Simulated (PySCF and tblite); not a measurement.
Results of a calculation; reference values are marked as such.
C3H7F, numbered as in [CH3:1][CH2:2][CH2:3][F:4].

First level. The ensemble was built from 60 distance-geometry starts (ETKDG and KDG, MMFF94s, GFN2-xTB) and rests on PBE0-D3(BJ)/def2-SVP geometries. Free energies are PBE0-D3(BJ)/pcSseg-1 (IEF-PCM, chloroform) single points with GFN2-xTB rigid-rotor and vibrational terms (modes under about 50 cm⁻¹ blended into free rotors). Symmetry numbers and mirror images are counted. Conformers within 1.5 kcal/mol (GFN2-xTB free energy) were kept, 5 at most. GIAO shieldings: PBE0/pcSseg-1 (IEF-PCM, chloroform). Shifts are against TMS (¹H), TMS (¹³C), CFCl3 (¹⁹F) at the same level. Codes: tblite and PySCF.

It gives, at 298.15 K, with 2 conformers (largest weight 79 %): ¹H: 4.48 (H3, 2H), 1.54 (H2, 2H), 1.01 (H1, 3H) ppm. ¹³C: 86.6 (C3), 27.4 (C2), 11.5 (C1) ppm. ¹⁹F: -246.8 (F4) ppm.

Second level: PBE0-D3(BJ)/def2-SVP geometries, energies B3LYP-D3(BJ)/pcSseg-1, shieldings B3LYP/pcSseg-1, on up to 4 of the same conformers.

Problem. How do the averaged shifts change?

Solution. 
```csv
signal,first,second,change (ppm)
H1,1.01,1.06,0.04
H2,1.54,1.50,-0.04
H3,4.48,4.39,-0.08
C1,11.5,11.9,0.4
C2,27.4,28.6,1.3
C3,86.6,87.1,0.5
F4,-246.8,-242.9,3.9
```

The largest weight becomes 81 %.

Unscaled ¹⁹F shifts at such levels can be off by tens of ppm; differences between conformers or isomers are more reliable. Shifts are unscaled: against experiment ¹³C can be off by 15 ppm or more and ¹H by 0.8 ppm.
